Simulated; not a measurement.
Input file for the program: R-r2SCAN/def2-TZVPPD on H2O (SMILES O) with ghost functions. Files ending in .json are basis or fitting sets from the Basis Set Exchange.

Input:
```yaml
crystal:
  periodic: [false, false, false]
  atoms:
    - {symbol: O, position_ang: [0.26080224, -0.08704100, 0.28512645]}
    - {symbol: H, position_ang: [0.83101260, -0.70921163, -0.17930911]}
    - {symbol: H, position_ang: [-0.61837091, -0.21400304, -0.08751087]}
basis:
  gaussian:
    orbitals: def2-TZVPPD.json
    ghost_atoms:
      - {symbol: C, position_ang: [0.82375709, 0.82827911, 4.32961547]}
      - {symbol: S, position_ang: [0.23093687, -0.79826008, 3.75745129]}
      - {symbol: H, position_ang: [0.13495228, 1.62045053, 4.04343959]}
      - {symbol: H, position_ang: [0.87085536, 0.77812981, 5.41610416]}
      - {symbol: H, position_ang: [1.81839393, 1.04203731, 3.94373995]}
      - {symbol: H, position_ang: [0.24721076, -0.51895370, 2.44033396]}
hamiltonian:
  xc: {name: r2SCAN}
scf: {lower_state_search: off}
```

Problem. What total energy does the run end on?

Solution. -76.4255 hartree.
